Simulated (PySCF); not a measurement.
**One shape, several levels: C4H10S (1-butanethiol)**

Wanted: a comparison of 6 runs (BHLYP/6-31G*, BLYP/6-31G*, PBE0/6-31G*, SVWN5/6-31G*, r2SCAN/6-31G*, revPBE/6-31G*) of C4H10S (1-butanethiol). 

The calculation is run with PySCF 2.14.0.

1 further run of the same task is left out (set aside as unsound or not needed).

**1. The molecule**

The species is C4H10S (15 atoms), meant as a singlet with charge 0. SMILES: `CCCCS`. Geometry: relaxed at PBE0-D4/def2-TZVP. This is one conformer, not always the lowest.

Bond lengths: C1–C2 1.519 Å, C2–C3 1.521 Å, C3–C4 1.516 Å, C4–S5 1.811 Å, C1–H6 1.093 Å, C1–H7 1.092 Å, C1–H8 1.093 Å, C2–H9 1.096 Å, C2–H10 1.096 Å, C3–H11 1.096 Å, C3–H12 1.095 Å, C4–H13 1.094 Å, C4–H14 1.093 Å, S5–H15 1.343 Å. Some angles: C1–C2–C3 112.7°, C2–C3–C4 112.6°, C3–C4–S5 114.4°, C1–C2–H9 109.7°, C1–C2–H10 109.7°, C3–C2–H9 109.4°, C3–C2–H10 109.2°, C2–C1–H6 111.1°, C2–C1–H7 111.5°, C2–C1–H8 111.1°.

**2. The energy at BHLYP/6-31G(d) (spherical functions) (run 1)**

Input file mol.xyz:

```xyz
15

C     -2.177500     0.034500     0.146000
C     -0.850100     0.015500    -0.592000
C      0.344200     0.092700     0.347100
C      1.667600     0.064700    -0.391700
S      3.123200     0.226900     0.673800
H     -2.257200    -0.810900     0.834800
H     -3.021300    -0.019300    -0.545300
H     -2.287200     0.949500     0.734500
H     -0.777800    -0.895400    -1.197500
H     -0.808900     0.852900    -1.298100
H      0.307500    -0.744500     1.054000
H      0.289500     1.004100     0.951200
H      1.740500     0.912500    -1.078900
H      1.763200    -0.840700    -0.995600
H      2.922200    -0.893000     1.387000
```

Input file job.py:

```python
# CCCCS
from pyscf import gto, dft

system = gto.M(
    atom='mol.xyz',
    basis='6-31g*',
    verbose=4,
    max_memory=1860,
)

calc0 = dft.RKS(system)
calc0.xc = 'bhandhlyp'
calc0.grids.level = 5
calc0.conv_tol = 1e-10
calc0.kernel()
if not calc0.converged:
    calc0 = calc0.newton().run(calc0.mo_coeff, calc0.mo_occ)

energy = calc0.e_tot
print('E = %.10f Eh' % energy)
```

Run with:

```console
$ OMP_NUM_THREADS=1 python job.py
```

The log of the run:

```text
PySCF version 2.14.0

[... 83 lines left out ...]
converged SCF energy = -556.506962509498
E = -556.5069625095 Eh
```

Run time: 31 s. Hardware: 1 thread of Arm Neoverse V2, shared host; peak memory 0.49 GiB.

**3. A single-point energy at BLYP/6-31G(d) (spherical functions) (run 2)**

Input file calc.py:

```python
from pyscf import gto, dft

mol = gto.M(
    atom=[
    ('C', (-2.177500, 0.034500, 0.146000)),
    ('C', (-0.850100, 0.015500, -0.592000)),
    ('C', (0.344200, 0.092700, 0.347100)),
    ('C', (1.667600, 0.064700, -0.391700)),
    ('S', (3.123200, 0.226900, 0.673800)),
    ('H', (-2.257200, -0.810900, 0.834800)),
    ('H', (-3.021300, -0.019300, -0.545300)),
    ('H', (-2.287200, 0.949500, 0.734500)),
    ('H', (-0.777800, -0.895400, -1.197500)),
    ('H', (-0.808900, 0.852900, -1.298100)),
    ('H', (0.307500, -0.744500, 1.054000)),
    ('H', (0.289500, 1.004100, 0.951200)),
    ('H', (1.740500, 0.912500, -1.078900)),
    ('H', (1.763200, -0.840700, -0.995600)),
    ('H', (2.922200, -0.893000, 1.387000)),
],
    charge=0,
    max_memory=1860,
    verbose=4,
    basis='6-31g*',
)

mf = dft.RKS(mol)
mf.xc = 'blyp'
mf.grids.level = 5
mf.conv_tol = 1e-10
mf.kernel()
if not mf.converged:
    mf = mf.newton().run(mf.mo_coeff, mf.mo_occ)

e_tot = mf.e_tot
print(f'total energy: {e_tot:.8f} hartree')
```

Run with:

```console
$ OMP_NUM_THREADS=1 python calc.py
```

The log of the run:

```text
PySCF version 2.14.0

[... 87 lines left out ...]
converged SCF energy = -556.491687711513
total energy: -556.49168771 hartree
```

Wall time 32 s (1 thread of Arm Neoverse V2, shared host); peak memory 0.49 GiB.

Run 3 isn't shown in full; the table further down has it.

**4. A single-point energy at SVWN5/6-31G(d) (spherical functions) (run 4)**

Input file calc.py:

```python
from pyscf import gto, dft

system = gto.M(
    atom='''
C       -2.177500       0.034500       0.146000
C       -0.850100       0.015500      -0.592000
C        0.344200       0.092700       0.347100
C        1.667600       0.064700      -0.391700
S        3.123200       0.226900       0.673800
H       -2.257200      -0.810900       0.834800
H       -3.021300      -0.019300      -0.545300
H       -2.287200       0.949500       0.734500
H       -0.777800      -0.895400      -1.197500
H       -0.808900       0.852900      -1.298100
H        0.307500      -0.744500       1.054000
H        0.289500       1.004100       0.951200
H        1.740500       0.912500      -1.078900
H        1.763200      -0.840700      -0.995600
H        2.922200      -0.893000       1.387000
''',
    spin=0,
    max_memory=1860,
    basis='6-31g*',
    verbose=3,
)

mf = dft.RKS(system)
mf.xc = 'svwn'
mf.conv_tol = 1e-10
mf.grids.level = 5
mf.kernel()
if not mf.converged:
    mf = mf.newton().run(mf.mo_coeff, mf.mo_occ)

e_tot = mf.e_tot
print('E = %.10f Eh' % e_tot)
```

Run with:

```console
$ OMP_NUM_THREADS=1 python calc.py
```

The log of the run:

```text
converged SCF energy = -553.715574713561
E = -553.7155747136 Eh
```

Wall time 20 s (1 thread of Arm Neoverse V2, shared host); peak memory 0.33 GiB.

Run 5 isn't shown in full; the table further down has it.

**5. The energy at revPBE/6-31G(d) (spherical functions) (run 6)**

Input file calc.py:

```python
from pyscf import gto, dft

mol = gto.M(
    atom=[
    ('C', (-2.177500, 0.034500, 0.146000)),
    ('C', (-0.850100, 0.015500, -0.592000)),
    ('C', (0.344200, 0.092700, 0.347100)),
    ('C', (1.667600, 0.064700, -0.391700)),
    ('S', (3.123200, 0.226900, 0.673800)),
    ('H', (-2.257200, -0.810900, 0.834800)),
    ('H', (-3.021300, -0.019300, -0.545300)),
    ('H', (-2.287200, 0.949500, 0.734500)),
    ('H', (-0.777800, -0.895400, -1.197500)),
    ('H', (-0.808900, 0.852900, -1.298100)),
    ('H', (0.307500, -0.744500, 1.054000)),
    ('H', (0.289500, 1.004100, 0.951200)),
    ('H', (1.740500, 0.912500, -1.078900)),
    ('H', (1.763200, -0.840700, -0.995600)),
    ('H', (2.922200, -0.893000, 1.387000)),
],
    verbose=4,
    charge=0,
    max_memory=1860,
    basis='6-31g*',
)

calc0 = dft.RKS(mol, xc='revpbe')
calc0.conv_tol = 1e-10
calc0.grids.level = 5
calc0.kernel()
if not calc0.converged:
    calc0 = calc0.newton().run(calc0.mo_coeff, calc0.mo_occ)

energy = calc0.e_tot
print('E = %.10f Eh' % energy)
```

Run with:

```console
$ OMP_NUM_THREADS=1 python calc.py
```

The log of the run:

```text
PySCF version 2.14.0

[... 87 lines left out ...]
converged SCF energy = -556.485588725024
E = -556.4855887250 Eh
```

It took 32 s on 1 thread of Arm Neoverse V2, shared host; peak memory 0.49 GiB.

**6. All runs side by side**

| run | level | energy (Eh) | dipole moment (D) | HOMO energy (eV) | LUMO energy (eV) | wall time |
| --- | --- | --- | --- | --- | --- | --- |
| 1 | BHLYP/6-31G* (spherical functions) | -556.506963 | 1.92 | -7.74 | 2.19 | 31 s |
| 2 | BLYP/6-31G* (spherical functions) | -556.491688 | 1.89 | -5.11 | 0.27 | 32 s |
| 3 | PBE0/6-31G* (spherical functions) | -556.278309 | 1.97 | -6.61 | 1.13 | 31 s |
| 4 | SVWN5/6-31G* (spherical functions) | -553.715575 | 2.01 | -5.38 | -0.02 | 20 s |
| 5 | r2SCAN/6-31G* (spherical functions) | -556.476909 | 2.02 | -5.62 | 0.38 | 65 s |
| 6 | revPBE/6-31G* (spherical functions) | -556.485589 | 1.96 | -5.27 | 0.21 | 32 s |

**7. Results**

| quantity | value |
| --- | --- |
| run 6: total energy | -556.48559 Eh |
| run 6: dipole moment | 1.96 D |
| run 6: HOMO energy | -5.27 eV |
| run 6: LUMO energy | 0.21 eV |
| run 6: HOMO–LUMO gap | 5.48 eV |

What this shows: The dipole moment (its size) runs from 1.89 D (BLYP/6-31G*) to 2.02 D (r2SCAN/6-31G*). The HOMO–LUMO gap runs from 5.36 eV (SVWN5/6-31G*) to 9.93 eV (BHLYP/6-31G*). Totals of different functionals can't be ranked against each other. All runs together took 3.5 min, the longest 65 s.
